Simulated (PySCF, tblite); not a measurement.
# C₄H₁₁N: protonation

Aim: compute the protonation of C₄H₁₁N (`CC(C)(C)N`).

Programs: tblite 0.8.0 and PySCF 2.14.0, with routines of our own; each step states its level. All values are computed. Atoms count from 0.

## 1. The starting structure

16 atoms, charge 0, multiplicity 1; geometry from: start built from the parent or by distance geometry.

## 2. Geometry optimisation with GFN2-xTB

What the job is given:

```
{"job": {"kind": "relax", "xc": "GFN2-xTB", "basis": "xTB"}, "charge": 0, "multiplicity": 1}
C     -0.012800     1.167400    -0.851400
C     -0.126200     0.026900     0.096100
C     -0.254100    -1.267100    -0.695800
C      1.198800    -0.079600     0.821800
N     -1.258100     0.056100     0.997300
H      0.445900     0.787100    -1.777800
H      0.686100     1.901500    -0.384800
H     -1.010100     1.625700    -1.022000
H     -0.700100    -2.003300     0.021400
H      0.731400    -1.545800    -1.019400
H     -0.974300    -1.053700    -1.532800
H      1.206100    -0.864700     1.632300
H      1.462800     0.900500     1.301000
H      1.957900    -0.391300     0.067400
H     -1.188800     0.730500     1.780900
H     -2.179600     0.027600     0.543000
```

Started as:

```bash
> OMP_NUM_THREADS=1 python redox_run.py task.json out
```

This one command runs all jobs of the session in turn.

What it wrote:

```text
step      E/eV     max force
  0    -464.44670    1.808
  1    -464.65827    0.848
  2    -464.73521    0.665
  3    -464.80682    0.591
  4    -464.86001    0.520
  5    -464.88622    0.372
  6    -464.90546    0.338
  7    -464.92145    0.331
  8    -464.93312    0.286
  9    -464.94489    0.229
 10    -464.95705    0.301
 11    -464.96883    0.283
 12    -464.97874    0.243
 13    -464.98655    0.216
 14    -464.99406    0.240
 15    -465.00130    0.258
 16    -465.00601    0.142
 17    -465.00826    0.111
 18    -465.00955    0.091
 19    -465.01093    0.110
 20    -465.01278    0.131
 21    -465.01550    0.179
 22    -465.01971    0.218
 23    -465.02572    0.228
 24    -465.03219    0.230
 25    -465.03787    0.174
 26    -465.04268    0.163
 27    -465.04626    0.164
 28    -465.04915    0.126
 29    -465.05126    0.110
 30    -465.05272    0.083
 31    -465.05391    0.110
 32    -465.05513    0.109
 33    -465.05641    0.086
 34    -465.05804    0.083
 35    -465.05938    0.103
 36    -465.06150    0.124
 37    -465.06384    0.131
 38    -465.06570    0.088
 39    -465.06668    0.075
 40    -465.06716    0.048
 41    -465.06743    0.036
 42    -465.06760    0.035
 43    -465.06772    0.038
 44    -465.06783    0.040
 45    -465.06793    0.023
 46    -465.06801    0.022
 47    -465.06808    0.025
 48    -465.06820    0.033
 49    -465.06838    0.035
 50    -465.06864    0.039
 51    -465.06893    0.041
 52    -465.06921    0.044
 53    -465.06953    0.055
 54    -465.06991    0.048
 55    -465.07021    0.034
 56    -465.07039    0.022
 57    -465.07051    0.029
 58    -465.07061    0.034
 59    -465.07075    0.031
 60    -465.07093    0.033
 61    -465.07108    0.028
 62    -465.07117    0.031
 63    -465.07124    0.026
 64    -465.07130    0.019
 65    -465.07140    0.018
 66    -465.07144    0.016
 67    -465.07148    0.016
 68    -465.07150    0.011
 69    -465.07151    0.009
```

Along the way: (not every step is listed)

```tsv
step	energy from step 0 (eV)	largest force (eV/Å)
0	0.0000	1.8079
1	-0.2116	0.8484
2	-0.2885	0.6650
3	-0.3601	0.5913
4	-0.4133	0.5200
5	-0.4395	0.3721
6	-0.4588	0.3383
7	-0.4747	0.3310
8	-0.4864	0.2861
13	-0.5399	0.2162
18	-0.5628	0.0915
23	-0.5790	0.2281
28	-0.6024	0.1260
33	-0.6097	0.0863
38	-0.6190	0.0882
43	-0.6210	0.0382
48	-0.6215	0.0334
53	-0.6228	0.0549
58	-0.6239	0.0341
63	-0.6245	0.0255
64	-0.6246	0.0190
65	-0.6247	0.0175
66	-0.6247	0.0157
67	-0.6248	0.0156
68	-0.6248	0.0107
69	-0.6248	0.0086
```

Distances of close pairs at the start and the end, largest changes first:

```tsv
bond	before (Å)	after (Å)	change (Å)
C0–C1	1.487	1.538	+0.051
C3–H11	1.128	1.086	-0.042
C2–H10	1.125	1.088	-0.037
C3–H12	1.122	1.088	-0.034
C2–H8	1.120	1.086	-0.034
C3–H13	1.115	1.087	-0.028
C0–H6	1.116	1.089	-0.027
N4–H14	1.036	1.014	-0.022
```

The end geometry stands in the next job.

## 3. Harmonic vibrations with GFN2-xTB

What the job is given:

```
{"job": {"kind": "ir", "xc": "GFN2-xTB", "basis": "xTB"}, "charge": 0, "multiplicity": 1}
C     -0.002480     1.178735    -0.861545
C     -0.085677    -0.020672     0.098294
C     -0.345879    -1.301339    -0.697981
C      1.224026    -0.149466     0.878858
N     -1.164464     0.118169     1.071664
H      0.811324     1.046447    -1.570170
H      0.171030     2.100458    -0.307610
H     -0.931036     1.283236    -1.421269
H     -0.467373    -2.137318    -0.014916
H      0.483271    -1.508455    -1.369058
H     -1.254862    -1.204294    -1.287847
H      1.155140    -0.981879     1.573583
H      1.418613     0.757797     1.447246
H      2.057193    -0.320232     0.202418
H     -1.026329     0.949565     1.636357
H     -2.057695     0.207135     0.599155
```

What it wrote:

```text
mode    cm-1     km/mol
  1     161.8      2.05
  2     226.4      0.22
  3     230.3      0.00
  4     269.8     46.10
  5     326.4      1.53
  6     327.1      1.23
  7     414.1      1.09
  8     437.5      6.50
  9     441.8      0.48
 10     791.0      0.24
 11     920.8     96.73
 12     947.7     37.14
 13     956.9      0.91
 14     960.5      0.49
 15     972.2      1.63
 16     996.2      0.00
 17    1041.7     21.19
 18    1093.9      0.49
 19    1229.4     94.44
 20    1262.9     52.83
 21    1312.2     27.54
 22    1398.8      7.99
 23    1399.6      5.55
 24    1419.4      4.23
 25    1481.9      0.15
 26    1492.8      0.47
 27    1493.5      0.53
 28    1495.3      0.87
 29    1504.4      1.66
 30    1511.9      3.51
 31    1567.4     25.95
 32    3011.7     25.16
 33    3018.0     30.44
 34    3026.0     71.80
 35    3028.5     36.20
 36    3034.6      6.10
 37    3039.9     10.14
 38    3045.9     94.79
 39    3049.8      4.27
 40    3053.8     51.26
 41    3389.2     15.55
 42    3417.8     14.67
ZPE 384.005  H(298)-E 405.017  G(298)-E 306.825 kJ/mol  S 329.34 J/(mol K)
```

The strongest bands and the atoms that carry them (share of the mass-weighted mode):

```tsv
cm⁻¹	km/mol	atoms
270	46.1	H15 46 %, H14 46 %
921	96.7	N4 20 %, H14 17 %, H15 17 %
948	37.1	C0 14 %, C1 11 %
1229	94.4	C1 53 %
1263	52.8	C1 56 %
3026	71.8	H12 73 %
3046	94.8	H9 47 %, H13 35 %, H5 11 %
3054	51.3	H8 53 %, H11 39 %
```

## 4. Relaxing the molecule at PBE0-D3(BJ)/def2-SVP

The job, as its differences from that of step 3:

```diff
@@ -1,2 +1,2 @@
-{"job": {"kind": "ir", "xc": "GFN2-xTB", "basis": "xTB"}, "charge": 0, "multiplicity": 1}
+{"job": {"xc": "PBE0", "basis": "def2-SVP", "d3": "d3bj", "grid": 1, "kind": "geom"}, "charge": 0, "multiplicity": 1}
 C     -0.002480     1.178735    -0.861545
```

What it wrote:

```text
step   0  E = -213.39830340  max force = 0.010913
step   1  E = -213.39964286  max force = 0.001489
step   2  E = -213.39966574  max force = 0.000112
step   3  E = -213.39966848  max force = 0.000083
optimisation converged
```

Run time: 22 s. Hardware: 1 thread of AMD EPYC 7R43, shared host.

Along the way:

```tsv
step	energy from step 0 (eV)	largest force component (eV/Å)
0	0.0000	0.5612
1	-0.0364	0.0766
2	-0.0371	0.0058
3	-0.0371	0.0043
```

Distances of close pairs at the start and the end, largest changes first:

```tsv
bond	before (Å)	after (Å)	change (Å)
C0–H5	1.087	1.102	+0.015
C2–H10	1.088	1.103	+0.015
C3–H12	1.088	1.103	+0.014
C2–H9	1.087	1.100	+0.014
C3–H13	1.087	1.100	+0.014
C2–H8	1.086	1.100	+0.013
C3–H11	1.086	1.100	+0.013
C0–H7	1.089	1.102	+0.013
```

The next job starts from the end point, and lists it.

```tsv
at the end point	value
point group (found at 0.08 Å tolerance)	Cs
rotational constants (GHz, main isotopes)	4.624, 4.598, 4.502
dipole moment (D)	1.19
```

## 5. Harmonic vibrations (C4H11N): PBE0-D3(BJ)/def2-SVP

What the job is given:

```
{"job": {"xc": "PBE0", "basis": "def2-SVP", "d3": "d3bj", "grid": 2, "kind": "hessian"}, "charge": 0, "multiplicity": 1}
C      0.036577     1.165522    -0.864152
C     -0.087551    -0.022007     0.099869
C     -0.355082    -1.301669    -0.689889
C      1.201603    -0.169605     0.905757
N     -1.184625     0.144622     1.051876
H      0.863819     1.032509    -1.579822
H      0.219429     2.100040    -0.308901
H     -0.892023     1.293585    -1.444140
H     -0.455640    -2.156392    -0.005176
H      0.458809    -1.509481    -1.400824
H     -1.290745    -1.217259    -1.266927
H      1.118533    -1.013989     1.605448
H      1.400858     0.740819     1.494780
H      2.066854    -0.337481     0.246775
H     -1.049994     1.003981     1.583873
H     -2.062335     0.263969     0.546848
```

What it wrote:

```text
coarse grid: 12232 points
cycle   1  E = -213.3167431467  dE =  2.122e-01  |g| = 4.555e-01  |ddm| = 3.667e+00
cycle   2  E = -213.3042088144  dE =  1.253e-02  |g| = 5.206e-01  |ddm| = 1.039e+00
cycle   3  E = -213.3712007250  dE = -6.699e-02  |g| = 3.759e-02  |ddm| = 5.719e-01
cycle   4  E = -213.3714213396  dE = -2.206e-04  |g| = 2.051e-02  |ddm| = 5.484e-02
cycle   5  E = -213.3715172223  dE = -9.588e-05  |g| = 2.645e-03  |ddm| = 2.150e-02
cycle   6  E = -213.3715187069  dE = -1.485e-06  |g| = 7.391e-04  |ddm| = 3.527e-03
final grid: 114920 points
cycle   7  E = -213.3996895875  dE = -3.451e-05  |g| = 8.834e-03  |ddm| = 3.363e-02
cycle   8  E = -213.3996811936  dE =  8.394e-06  |g| = 1.058e-02  |ddm| = 2.090e-02
cycle   9  E = -213.3997102167  dE = -2.902e-05  |g| = 5.103e-04  |ddm| = 1.165e-02
cycle  10  E = -213.3997102695  dE = -5.285e-08  |g| = 1.818e-04  |ddm| = 6.819e-04
cycle  11  E = -213.3997102773  dE = -7.757e-09  |g| = 2.182e-05  |ddm| = 1.868e-04
cycle  12  E = -213.3997102773  dE = -8.788e-11  |g| = 1.144e-05  |ddm| = 4.007e-05
cycle  13  E = -213.3997102774  dE = -2.672e-11  |g| = 7.897e-07  |ddm| = 1.092e-05
converged SCF energy = -213.3997102774

mode    cm-1
  1     219.7
  2     280.6
  3     285.9
  4     296.8
  5     338.9
  6     348.7
  7     421.2
  8     452.3
  9     457.0
 10     769.0
 11     869.0
 12     922.3
 13     939.7
 14     946.3
 15     973.2
 16    1006.4
 17    1045.3
 18    1125.0
 19    1249.3
 20    1288.6
 21    1339.7
 22    1376.5
 23    1392.6
 24    1400.7
 25    1444.3
 26    1449.0
 27    1455.4
 28    1468.9
 29    1480.2
 30    1487.6
 31    1633.5
 32    3037.5
 33    3048.0
 34    3052.8
 35    3133.2
 36    3136.0
 37    3140.5
 38    3143.2
 39    3162.3
 40    3165.9
 41    3515.9
 42    3600.4
ZPE 390.575  H(298)-E 410.727  G(298)-E 314.621 kJ/mol  S 322.34 J/(mol K)
```

Wall time 4.9 min (1 thread of AMD EPYC 7R43, shared host); peak memory 1.9 GiB.

Zero-point energy 390.57 kJ/mol (xTB gave 384.00).

## 6. Single point (C4H11N): wB97X-D3(BJ)/def2-TZVP

Geometry: PBE0-D3(BJ)/def2-SVP.

The job, as its differences from that of step 5:

```diff
@@ -1,2 +1,2 @@
-{"job": {"xc": "PBE0", "basis": "def2-SVP", "d3": "d3bj", "grid": 2, "kind": "hessian"}, "charge": 0, "multiplicity": 1}
+{"job": {"kind": "sp", "xc": "wB97X", "basis": "def2-TZVP", "d3": "d3bj", "grid": 2}, "charge": 0, "multiplicity": 1}
 C      0.036577     1.165522    -0.864152
```

What it wrote:

```text
coarse grid: 12232 points
cycle   1  E = -213.9907521472  dE =  4.632e-01  |g| = 3.530e-01  |ddm| = 2.576e+00
cycle   2  E = -214.0103942877  dE = -1.964e-02  |g| = 2.543e-01  |ddm| = 4.530e-01
cycle   3  E = -214.0225598622  dE = -1.217e-02  |g| = 4.042e-02  |ddm| = 1.606e-01
cycle   4  E = -214.0229125930  dE = -3.527e-04  |g| = 1.514e-02  |ddm| = 4.190e-02
cycle   5  E = -214.0229648636  dE = -5.227e-05  |g| = 3.391e-03  |ddm| = 1.532e-02
cycle   6  E = -214.0229680343  dE = -3.171e-06  |g| = 5.265e-04  |ddm| = 5.420e-03
final grid: 114920 points
cycle   7  E = -214.0053644331  dE = -5.886e-05  |g| = 3.199e-03  |ddm| = 4.346e-02
cycle   8  E = -214.0053661363  dE = -1.703e-06  |g| = 2.110e-03  |ddm| = 7.335e-03
cycle   9  E = -214.0053671340  dE = -9.977e-07  |g| = 3.132e-04  |ddm| = 1.683e-03
cycle  10  E = -214.0053671671  dE = -3.306e-08  |g| = 1.268e-04  |ddm| = 9.315e-04
cycle  11  E = -214.0053671711  dE = -4.071e-09  |g| = 2.919e-05  |ddm| = 1.470e-04
converged SCF energy = -214.0053671711
```

Wall time 15 s (1 thread of AMD EPYC 7R43, shared host); peak memory 0.77 GiB.

## 7. Optimising the geometry with GFN2-xTB

This step treats C₄H₁₂N+, `CC(C)(C)[NH3+]`.

What the job is given:

```
{"job": {"kind": "relax", "xc": "GFN2-xTB", "basis": "xTB"}, "charge": 1, "multiplicity": 1}
C      0.052800     1.159400    -0.869400
C     -0.098300    -0.013400     0.076900
C     -0.337600    -1.309300    -0.686700
C      1.199100    -0.155000     0.885200
N     -1.187800     0.140800     1.063200
H      0.852800     1.030800    -1.588600
H      0.219900     2.105900    -0.319900
H     -0.880600     1.302600    -1.439100
H     -0.446600    -2.163200    -0.006400
H      0.449500    -1.512200    -1.395500
H     -1.297700    -1.221200    -1.273800
H      1.110100    -1.020700     1.605300
H      1.389700     0.743200     1.511400
H      2.074300    -0.339400     0.237900
H     -1.057500     1.020900     1.584400
H     -2.068700     0.265900     0.567900
H     -1.274400    -0.650700     1.711400
```

What it wrote:

```text
step      E/eV     max force
  0    -467.46620    2.438
  1    -467.63084    0.726
  2    -467.66054    0.288
  3    -467.66964    0.257
  4    -467.67594    0.243
  5    -467.68014    0.155
  6    -467.68160    0.074
  7    -467.68224    0.073
  8    -467.68293    0.098
  9    -467.68377    0.107
 10    -467.68451    0.078
 11    -467.68505    0.067
 12    -467.68547    0.063
 13    -467.68585    0.051
 14    -467.68620    0.045
 15    -467.68654    0.045
 16    -467.68684    0.041
 17    -467.68704    0.033
 18    -467.68714    0.017
 19    -467.68718    0.013
 20    -467.68721    0.013
 21    -467.68723    0.013
 22    -467.68725    0.009
```

Relaxation path:

```tsv
step	energy from step 0 (eV)	largest force (eV/Å)
0	0.0000	2.4382
1	-0.1646	0.7258
2	-0.1943	0.2875
3	-0.2034	0.2573
4	-0.2097	0.2425
5	-0.2139	0.1550
6	-0.2154	0.0743
7	-0.2160	0.0725
8	-0.2167	0.0984
9	-0.2176	0.1071
10	-0.2183	0.0778
11	-0.2188	0.0671
12	-0.2193	0.0628
13	-0.2197	0.0511
14	-0.2200	0.0447
15	-0.2203	0.0453
16	-0.2206	0.0411
17	-0.2208	0.0328
18	-0.2209	0.0175
19	-0.2210	0.0130
20	-0.2210	0.0130
21	-0.2210	0.0135
22	-0.2210	0.0092
```

Close pairs (by a distance rule), those that changed most:

```tsv
bond	before (Å)	after (Å)	change (Å)
C1–N4	1.478	1.529	+0.051
C3–H11	1.130	1.087	-0.042
C2–H10	1.129	1.088	-0.041
C3–H12	1.111	1.087	-0.024
C0–H6	1.107	1.087	-0.020
C3–H13	1.104	1.086	-0.019
C1–C3	1.535	1.519	-0.016
C0–H7	1.103	1.087	-0.016
```

The next job starts from the end point, and lists it.

## 8. Harmonic vibrations with GFN2-xTB

What the job is given:

```
{"job": {"kind": "ir", "xc": "GFN2-xTB", "basis": "xTB"}, "charge": 1, "multiplicity": 1}
C      0.014513     1.166593    -0.847481
C     -0.041175    -0.043964     0.069038
C     -0.356614    -1.319060    -0.694633
C      1.215122    -0.174830     0.913455
N     -1.200841     0.186275     1.038852
H      0.822810     1.047035    -1.562546
H      0.204341     2.080463    -0.289652
H     -0.907282     1.280170    -1.412903
H     -0.439876    -2.174508    -0.028599
H      0.441748    -1.531025    -1.398993
H     -1.277520    -1.222148    -1.264970
H      1.153020    -1.020085     1.594649
H      1.404384     0.729686     1.486753
H      2.073977    -0.337821     0.269847
H     -1.043998     1.044727     1.581430
H     -2.083266     0.278237     0.520374
H     -1.280496    -0.605349     1.689330
```

What it wrote:

```text
mode    cm-1     km/mol
  1     138.5      0.00
  2     198.7      0.00
  3     233.9      0.50
  4     236.3      0.50
  5     314.4      5.90
  6     316.4      5.98
  7     414.1      3.41
  8     415.3      8.12
  9     416.7      8.77
 10     742.3      6.90
 11     869.6     15.42
 12     891.9     27.61
 13     892.2     27.42
 14     958.4      8.08
 15     959.2      8.04
 16     973.9      0.00
 17    1046.3      3.67
 18    1046.4      3.58
 19    1161.0     95.49
 20    1285.2     41.46
 21    1286.2     41.70
 22    1353.1    247.19
 23    1416.7     65.78
 24    1417.0     64.79
 25    1429.8     33.66
 26    1430.4     34.83
 27    1438.8      0.07
 28    1465.2      4.08
 29    1465.5      4.08
 30    1472.1      0.00
 31    1483.8     16.81
 32    1492.6     28.53
 33    1492.7     28.48
 34    3046.9      0.78
 35    3049.4      1.08
 36    3050.2      4.92
 37    3051.0      5.17
 38    3053.4     28.80
 39    3053.6     32.76
 40    3081.2      0.79
 41    3082.9      0.66
 42    3088.0      0.14
 43    3250.0     59.99
 44    3251.1     60.25
 45    3255.6     18.00
ZPE 415.511  H(298)-E 437.251  G(298)-E 340.123 kJ/mol  S 325.77 J/(mol K)
```

The strongest bands and the atoms that carry them (share of the mass-weighted mode):

```tsv
cm⁻¹	km/mol	atoms
1161	95.5	C1 36 %
1285	41.5	C1 58 %
1286	41.7	C1 58 %
1353	247.2	H15 27 %, H14 27 %, H16 27 %, N4 15 %
1417	65.8	H5 18 %, H7 15 %, H6 15 %, C0 11 %
1417	64.8	H13 16 %, H12 14 %, H11 14 %, H9 11 %
3250	60.0	H16 68 %, H14 13 %, H15 11 %
3251	60.2	H15 49 %, H14 42 %
```

## 9. Geometry optimisation at PBE0-D3(BJ)/def2-SVP

This step treats C4H12N+, `CC(C)(C)[NH3+]`.

The job, as its differences from that of step 8:

```diff
@@ -1,2 +1,2 @@
-{"job": {"kind": "ir", "xc": "GFN2-xTB", "basis": "xTB"}, "charge": 1, "multiplicity": 1}
+{"job": {"xc": "PBE0", "basis": "def2-SVP", "d3": "d3bj", "grid": 1, "kind": "geom"}, "charge": 1, "multiplicity": 1}
 C      0.014513     1.166593    -0.847481
```

What it wrote:

```text
step   0  E = -213.77339954  max force = 0.008616
step   1  E = -213.77469540  max force = 0.001666
step   2  E = -213.77459169  max force = 0.000426
step   3  E = -213.77470496  max force = 0.000217
optimisation converged
```

Wall time 27 s (1 thread of AMD EPYC 7R43, shared host); peak memory 0.63 GiB.

Step by step: (the energy doesn't fall at every step)

```tsv
step	energy from step 0 (eV)	largest force component (eV/Å)
0	0.0000	0.4431
1	-0.0353	0.0857
2	-0.0324	0.0219
3	-0.0355	0.0112
```

Close pairs (by a distance rule), those that changed most:

```tsv
bond	before (Å)	after (Å)	change (Å)
C3–H11	1.087	1.102	+0.014
C0–H6	1.087	1.102	+0.014
C0–H7	1.087	1.102	+0.014
C2–H8	1.087	1.102	+0.014
C2–H10	1.088	1.102	+0.014
C3–H12	1.087	1.102	+0.014
C3–H13	1.086	1.099	+0.013
C2–H9	1.086	1.099	+0.013
```

The final coordinates are the input of the step that follows.

```tsv
at the end point	value
point group (found at 0.08 Å tolerance)	C3
rotational constants (GHz, main isotopes)	4.409, 4.408, 4.392
```

## 10. Harmonic vibrations (C₄H₁₂N+): PBE0-D3(BJ)/def2-SVP

What the job is given:

```
{"job": {"xc": "PBE0", "basis": "def2-SVP", "d3": "d3bj", "grid": 2, "kind": "hessian"}, "charge": 1, "multiplicity": 1}
C      0.017979     1.170265    -0.848103
C     -0.038011    -0.044119     0.066150
C     -0.359096    -1.322303    -0.692989
C      1.213278    -0.180500     0.919956
N     -1.201976     0.192195     1.033500
H      0.840584     1.042993    -1.565392
H      0.213165     2.098752    -0.288341
H     -0.908711     1.290142    -1.431455
H     -0.440504    -2.191522    -0.021230
H      0.453394    -1.532987    -1.402131
H     -1.288161    -1.231778    -1.277924
H      1.152457    -1.039501     1.606944
H      1.416294     0.732078     1.502464
H      2.078913    -0.348304     0.264240
H     -1.077393     1.065524     1.560926
H     -2.096756     0.257002     0.531902
H     -1.282357    -0.573349     1.714612
```

What it wrote:

```text
coarse grid: 12848 points
cycle   1  E = -213.7042696398  dE =  4.862e-01  |g| = 3.899e-01  |ddm| = 3.685e+00
cycle   2  E = -213.7066293157  dE = -2.360e-03  |g| = 4.073e-01  |ddm| = 1.019e+00
cycle   3  E = -213.7477329969  dE = -4.110e-02  |g| = 4.069e-02  |ddm| = 4.097e-01
cycle   4  E = -213.7479720231  dE = -2.390e-04  |g| = 2.096e-02  |ddm| = 4.046e-02
cycle   5  E = -213.7480626691  dE = -9.065e-05  |g| = 3.201e-03  |ddm| = 1.630e-02
cycle   6  E = -213.7480651401  dE = -2.471e-06  |g| = 3.786e-04  |ddm| = 4.799e-03
final grid: 120288 points
cycle   7  E = -213.7747806650  dE = -4.376e-05  |g| = 8.489e-03  |ddm| = 3.689e-02
cycle   8  E = -213.7747760805  dE =  4.584e-06  |g| = 9.605e-03  |ddm| = 1.669e-02
cycle   9  E = -213.7747992946  dE = -2.321e-05  |g| = 5.183e-04  |ddm| = 8.809e-03
cycle  10  E = -213.7747993472  dE = -5.264e-08  |g| = 2.028e-04  |ddm| = 7.332e-04
cycle  11  E = -213.7747993566  dE = -9.340e-09  |g| = 2.117e-05  |ddm| = 1.830e-04
cycle  12  E = -213.7747993567  dE = -8.401e-11  |g| = 1.035e-05  |ddm| = 3.361e-05
cycle  13  E = -213.7747993567  dE = -2.444e-11  |g| = 3.448e-07  |ddm| = 8.318e-06
converged SCF energy = -213.7747993567

mode    cm-1
  1     212.4
  2     261.3
  3     284.9
  4     285.1
  5     332.4
  6     332.5
  7     425.7
  8     426.5
  9     426.6
 10     719.9
 11     865.1
 12     934.1
 13     934.1
 14     952.8
 15     953.0
 16     964.5
 17    1078.3
 18    1078.3
 19    1199.4
 20    1321.6
 21    1321.7
 22    1402.1
 23    1402.2
 24    1417.3
 25    1447.2
 26    1447.2
 27    1448.8
 28    1473.7
 29    1480.4
 30    1480.5
 31    1487.6
 32    1618.6
 33    1618.7
 34    3058.2
 35    3058.3
 36    3062.5
 37    3153.4
 38    3155.5
 39    3155.7
 40    3178.6
 41    3178.7
 42    3183.2
 43    3421.0
 44    3525.0
 45    3525.1
ZPE 428.800  H(298)-E 449.370  G(298)-E 355.016 kJ/mol  S 316.46 J/(mol K)
```

It took 6 min on 1 thread of AMD EPYC 7R43, shared host; peak memory 1.9 GiB.

Zero-point energy 428.80 kJ/mol (xTB gave 415.51).

[end of part 1 of 2]
